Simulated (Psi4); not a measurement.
# C2H3O (acetyl radical) at UMP2/def2-SVP (density fitting, density fitting for correlation, sweep point 7)

Aim: the vertical ionisation energy of C2H3O (acetyl radical) at UMP2/def2-SVP (density fitting, density fitting for correlation, sweep point 7), from 2 runs. The job is set up through a Python script.

Program for the calculation: Psi4 1.11.

4 further runs of the same task are left out: 4 set aside as unsound or not needed.

**1. Starting point**

C2H3O has 6 atoms, charge 0, and is taken as a doublet. As SMILES, `C[C]=O`. Geometry: relaxed at PBE0-D4/def2-TZVP.

Bond lengths: C1–C2 1.497 Å, C2–O3 1.175 Å, C1–H4 1.091 Å, C1–H5 1.094 Å, C1–H6 1.092 Å. Angles: C1–C2–O3 129.3°, C2–C1–H4 108.7°, C2–C1–H5 111.4°, C2–C1–H6 108.4°, H4–C1–H5 110.6°, H4–C1–H6 107.1°, H5–C1–H6 110.5°.

**2. A single-point energy at UMP2/def2-SVP (density fitting, density fitting for correlation, sweep point 7)**

File run.py:

```python
import psi4

psi4.set_memory('1600 MB')
psi4.set_num_threads(1)
psi4.core.set_output_file('run.log', False)

molecule = psi4.geometry("""
0 2
C     -0.150600     0.360900    -0.246200
C     -0.095300    -0.937800     0.496900
O      0.811800    -1.439800     1.050900
H     -0.929700     0.983800     0.196900
H      0.814100     0.875700    -0.222400
H     -0.450200     0.157100    -1.276100
units angstrom
symmetry c1
""")

psi4.set_options({
    'basis': 'def2-SVP',
    'reference': 'uhf',
    'puream': True,
    'scf_type': 'df',
    'num_frozen_docc': 3,
    'd_convergence': 1e-10,
    'e_convergence': 1e-10,
    'maxiter': 150,
})

e_tot, wfn = psi4.energy("mp2", return_wfn=True)
print(f'mp2 energy: {e_tot:.10f} Eh')
for k, v in sorted(psi4.core.scalar_variables().items()):
    print(f'{k:45s} {v:18.10f}')
```

On the command line:

```
$ python run.py
```

run.log:

```text
=> Loading Basis Set <=

    Name: DEF2-SVP
    Role: ORBITAL
    Keyword: BASIS

         ---------------------------------------------------------
                                   SCF
                              UHF Reference
                        1 Threads,   1525 MiB Core
         ---------------------------------------------------------

  ==> Geometry <==

    Molecular point group: c1
    Full point group: C1

    Geometry (in Angstrom), charge = 0, multiplicity = 2:

       Center              X                  Y                   Z               Mass
    ------------   -----------------  -----------------  -----------------  -----------------
         C           -0.370590667883     1.009922390039    -0.676380460817    12.000000000000
         C           -0.315290667883    -0.288777609961     0.066719539183    12.000000000000
         O            0.591809332117    -0.790777609961     0.620719539183    15.994914619570
         H           -1.149690667883     1.632822390039    -0.233280460817     1.007825032230
         H            0.594109332117     1.524722390039    -0.652580460817     1.007825032230
         H           -0.670190667883     0.806122390039    -1.706280460817     1.007825032230

  Running in c1 symmetry.

  Rotational constants: A =      2.86696  B =      0.33509  C =      0.31758 [cm^-1]
  Rotational constants: A =  85949.19031  B =  10045.62817  C =   9520.87913 [MHz]
  Nuclear repulsion =   63.255822701475459

  Charge       = 0
  Multiplicity = 2
  Electrons    = 23
  Nalpha       = 12
  Nbeta        = 11

  ==> Algorithm <==

  SCF Algorithm Type is DF.
  DIIS enabled.
  MOM disabled.
  Fractional occupation disabled.
  Guess Type is SAD.
  Energy threshold   = 1.00e-10
  Density threshold  = 1.00e-10
  Integral threshold = 1.00e-12

  ==> Primary Basis <==

  Basis Set: DEF2-SVP
    Blend: DEF2-SVP
    Number of shells: 27
    Number of basis functions: 57
    Number of Cartesian functions: 60
    Spherical Harmonics?: true
    Max angular momentum: 2

   => Loading Basis Set <=

    Name: (DEF2-SVP AUX)
    Role: JKFIT
    Keyword: DF_BASIS_SCF

  ==> Integral Setup <==

  DFHelper Memory: AOs need 0.008 GiB; user supplied 1.118 GiB.
  SCF_SUBTYPE=INCORE selected. In-core MEM_DF algorithm will be used.
  Using in-core AOs.

  ==> MemDFJK: Density-Fitted J/K Matrices <==

    J tasked:                   Yes
    K tasked:                   Yes
    wK tasked:                   No
    Memory [MiB]:              1144
    Algorithm:                 Core
    Schwarz Cutoff:           1E-12
    Mask sparsity (%):       0.0616
    Fitting Condition:        1E-10

   => Auxiliary Basis Set <=

  Basis Set: (DEF2-SVP AUX)
    Blend: DEF2-UNIVERSAL-JKFIT
    Number of shells: 93
    Number of basis functions: 281
    Number of Cartesian functions: 331
    Spherical Harmonics?: true
    Max angular momentum: 4

  Minimum eigenvalue in the overlap matrix is 4.4183900051E-03.
  Reciprocal condition number of the overlap matrix is 8.5020337793E-04.
    Using symmetric orthogonalization.

  ==> Pre-Iterations <==

  SCF Guess: Superposition of Atomic Densities via on-the-fly atomic UHF (no occupation information).

   -------------------------
    Irrep   Nso     Nmo
   -------------------------
     A         57      57
   -------------------------
    Total      57      57
   -------------------------

  ==> Iterations <==

                           Total Energy        Delta E     RMS |[F,P]|

   @DF-UHF iter SAD:  -151.35940394016691   -1.51359e+02   0.00000e+00
   @DF-UHF iter   1:  -152.09395892371441   -7.34555e-01   7.03901e-03 ADIIS/DIIS
   @DF-UHF iter   2:  -152.15165000826863   -5.76911e-02   4.77648e-03 ADIIS/DIIS
   @DF-UHF iter   3:  -152.17877064097965   -2.71206e-02   1.00203e-03 ADIIS/DIIS
   @DF-UHF iter   4:  -152.18093865587414   -2.16801e-03   3.18953e-04 ADIIS/DIIS
   @DF-UHF iter   5:  -152.18123851095243   -2.99855e-04   8.10407e-05 DIIS
   @DF-UHF iter   6:  -152.18127555429820   -3.70433e-05   4.24559e-05 DIIS
   @DF-UHF iter   7:  -152.18128998833035   -1.44340e-05   3.28999e-05 DIIS
   @DF-UHF iter   8:  -152.18130436412409   -1.43758e-05   2.58139e-05 DIIS
   @DF-UHF iter   9:  -152.18131961380195   -1.52497e-05   1.56802e-05 DIIS
   @DF-UHF iter  10:  -152.18132688126576   -7.26746e-06   4.70461e-06 DIIS
   @DF-UHF iter  11:  -152.18132723168665   -3.50421e-07   1.96160e-06 DIIS
   @DF-UHF iter  12:  -152.18132726772257   -3.60359e-08   7.38563e-07 DIIS
   @DF-UHF iter  13:  -152.18132727204005   -4.31749e-09   2.12041e-07 DIIS
   @DF-UHF iter  14:  -152.18132727233188   -2.91834e-10   7.50013e-08 DIIS
   @DF-UHF iter  15:  -152.18132727236892   -3.70335e-11   2.66270e-08 DIIS
   @DF-UHF iter  16:  -152.18132727237526   -6.33804e-12   1.31823e-08 DIIS
   @DF-UHF iter  17:  -152.18132727237708   -1.81899e-12   7.37708e-09 DIIS
   @DF-UHF iter  18:  -152.18132727237762   -5.40012e-13   3.32965e-09 DIIS
   @DF-UHF iter  19:  -152.18132727237781   -1.98952e-13   1.38302e-09 DIIS
   @DF-UHF iter  20:  -152.18132727237776    5.68434e-14   6.06190e-10 DIIS
   @DF-UHF iter  21:  -152.18132727237776    0.00000e+00   3.78278e-10 DIIS
   @DF-UHF iter  22:  -152.18132727237793   -1.70530e-13   2.74317e-10 DIIS
   @DF-UHF iter  23:  -152.18132727237770    2.27374e-13   1.25670e-10 DIIS
   @DF-UHF iter  24:  -152.18132727237776   -5.68434e-14   5.51209e-11 DIIS
  Energy and wave function converged.

  ==> Post-Iterations <==

   @Spin Contamination Metric:   1.233083712E-02
   @S^2 Expected:                7.500000000E-01
   @S^2 Observed:                7.623308371E-01
   @S   Expected:                5.000000000E-01
   @S   Observed:                5.000000000E-01

    Orbital Energies [Eh]
    ---------------------

    Alpha Occupied:

       1A    -20.590222     2A    -11.341196     3A    -11.267566
       4A     -1.426354     5A     -1.029998     6A     -0.764879
       7A     -0.679834     8A     -0.655470     9A     -0.623538
      10A     -0.568209    11A     -0.533038    12A     -0.360772

    Alpha Virtual:

      13A      0.149334    14A      0.179316    15A      0.241583
      16A      0.242694    17A      0.386556    18A      0.392878
      19A      0.595302    20A      0.627277    21A      0.663897
      22A      0.696896    23A      0.707399    24A      0.817160
      25A      0.851117    26A      0.879977    27A      0.880743
      28A      0.978224    29A      1.073204    30A      1.147019
      31A      1.294311    32A      1.302529    33A      1.412274
      34A      1.466115    35A      1.623736    36A      1.766085
      37A      1.849412    38A      1.912895    39A      1.924707
      40A      1.992625    41A      2.053915    42A      2.068237
      43A      2.186356    44A      2.282339    45A      2.377379
      46A      2.663449    47A      2.682430    48A      2.757979
      49A      2.901926    50A      3.014646    51A      3.020594
      52A      3.095769    53A      3.253511    54A      3.266087
      55A      3.571597    56A      3.673741    57A      4.030625

    Beta Occupied:

       1A    -20.579433     2A    -11.319560     3A    -11.262199
       4A     -1.400334     5A     -1.003719     6A     -0.723640
       7A     -0.624384     8A     -0.617158     9A     -0.609828
      10A     -0.537891    11A     -0.495971

    Beta Virtual:

      12A      0.116324    13A      0.173960    14A      0.193055
      15A      0.249628    16A      0.252065    17A      0.398039
      18A      0.408938    19A      0.632373    20A      0.670240
      21A      0.701553    22A      0.725147    23A      0.727142
      24A      0.835799    25A      0.858386    26A      0.884486
      27A      0.888915    28A      1.002320    29A      1.078441
      30A      1.161332    31A      1.290372    32A      1.349005
      33A      1.421064    34A      1.482102    35A      1.635185
      36A      1.767201    37A      1.865799    38A      1.939625
      39A      1.964763    40A      2.012741    41A      2.058150
      42A      2.102118    43A      2.196206    44A      2.295809
      45A      2.388076    46A      2.672705    47A      2.693416
      48A      2.764390    49A      2.927693    50A      3.030993
      51A      3.043096    52A      3.109596    53A      3.258473
      54A      3.274112    55A      3.575960    56A      3.708035
      57A      4.042762

    Final Occupation by Irrep:
              A
    DOCC [    11 ]
    SOCC [     1 ]
    NA   [    12 ]
    NB   [    11 ]

  @DF-UHF Final Energy:  -152.18132727237776

   => Energetics <=

    Nuclear Repulsion Energy =             63.2558227014754593
    One-Electron Energy =                -331.8591050221859859
    Two-Electron Energy =                 116.4219550483327765
    Total Energy =                       -152.1813272723777573

  UHF NO Occupations:
  HONO-2 :   10  A 1.9976333
  HONO-1 :   11  A 1.9973277
  HONO-0 :   12  A 1.0000000
  LUNO+0 :   13  A 0.0026723
  LUNO+1 :   14  A 0.0023667
  LUNO+2 :   15  A 0.0008204
  LUNO+3 :   16  A 0.0001435

Computation Completed

Properties will be evaluated at   0.000000,   0.000000,   0.000000 [a0]

Properties computed using the SCF density matrix

 Multipole Moments:

 ------------------------------------------------------------------------------------
     Multipole            Electronic (a.u.)      Nuclear  (a.u.)        Total (a.u.)
 ------------------------------------------------------------------------------------

 L = 1.  Multiply by 2.5417464519 to convert [e a0] to [Debye]
 Dipole X            :          0.6709852           -1.1462802           -0.4752950
 Dipole Y            :         -2.8754286            3.7120173            0.8365887
 Dipole Z            :          1.8140533           -2.4270709           -0.6130176
 Magnitude           :                                                    1.1408666

 ------------------------------------------------------------------------------------

	total time  =          0 seconds =       0.00 minutes

  //>>>>>>>>>>>>>>>>>>>>>>>>>>>>>>>>>>>//
  //               DFMP2               //
  //<<<<<<<<<<<<<<<<<<<<<<<<<<<<<<<<<<<//

   => Loading Basis Set <=

    Name: (DEF2-SVP AUX)
    Role: RIFIT
    Keyword: DF_BASIS_MP2

	 --------------------------------------------------------
	                          DF-MP2
	      2nd-Order Density-Fitted Moller-Plesset Theory
	              UMP2 Wavefunction,   1 Threads

	 --------------------------------------------------------

	 --------------------------------------------------------
	                 NBF =    57, NAUX =   186
	 --------------------------------------------------------
	   CLASS    FOCC     OCC    AOCC    AVIR     VIR    FVIR
	   ALPHA       3      12       9      45      45       0
	    BETA       3      11       8      46      46       0
	 --------------------------------------------------------

	-----------------------------------------------------------
	 ==================> DF-MP2 Energies <====================
	-----------------------------------------------------------
	 Reference Energy          =    -152.1813272723777573 [Eh]
	 Singles Energy            =      -0.0000000000000000 [Eh]
	 Same-Spin Energy          =      -0.1095510727458148 [Eh]
	 Opposite-Spin Energy      =      -0.3227146129073455 [Eh]
	 Correlation Energy        =      -0.4322656856531604 [Eh]
	 Total Energy              =    -152.6135929580309210 [Eh]
	-----------------------------------------------------------
	 ================> DF-SCS-MP2 Energies <==================
	-----------------------------------------------------------
	 SCS Same-Spin Scale       =       0.3333333333333333 [-]
	 SCS Opposite-Spin Scale   =       1.2000000000000000 [-]
	 SCS Same-Spin Energy      =      -0.0365170242486049 [Eh]
	 SCS Opposite-Spin Energy  =      -0.3872575354888146 [Eh]
	 SCS Correlation Energy    =      -0.4237745597374196 [Eh]
	 SCS Total Energy          =    -152.6051018321151673 [Eh]
	-----------------------------------------------------------

	total time  =          0 seconds =       0.00 minutes
```

The script printed:

```text
mp2 energy: -152.6135929580 Eh
CURRENT CORRELATION ENERGY                         -0.4322656857
CURRENT ENERGY                                   -152.6135929580
CURRENT REFERENCE ENERGY                         -152.1813272724
CUSTOM SCS-MP2 CORRELATION ENERGY                  -0.4237745597
CUSTOM SCS-MP2 TOTAL ENERGY                      -152.6051018321
DD SOLVATION ENERGY                                 0.0000000000
HF KINETIC ENERGY                                 151.6610040018
HF POTENTIAL ENERGY                              -303.8423312742
HF TOTAL ENERGY                                  -152.1813272724
HF VIRIAL RATIO                                     2.0034308310
MP2 CORRELATION ENERGY                             -0.4322656857
MP2 DOUBLES ENERGY                                 -0.4322656857
MP2 OPPOSITE-SPIN CORRELATION ENERGY               -0.3227146129
MP2 SAME-SPIN CORRELATION ENERGY                   -0.1095510727
MP2 SINGLES ENERGY                                 -0.0000000000
MP2 TOTAL ENERGY                                 -152.6135929580
NUCLEAR REPULSION ENERGY                           63.2558227015
ONE-ELECTRON ENERGY                              -331.8591050222
PCM POLARIZATION ENERGY                             0.0000000000
PE ENERGY                                           0.0000000000
SCF ITERATION ENERGY                             -152.1813272724
SCF ITERATIONS                                     24.0000000000
SCF TOTAL ENERGY                                 -152.1813272724
SCS-MP2 CORRELATION ENERGY                         -0.4237745597
SCS-MP2 TOTAL ENERGY                             -152.6051018321
TWO-ELECTRON ENERGY                               116.4219550483
```

Wall time 1.7 s (1 thread of Intel Xeon 6975P-C (Granite Rapids), shared host); peak memory 0.19 GiB.

[end of part 1 of 2]
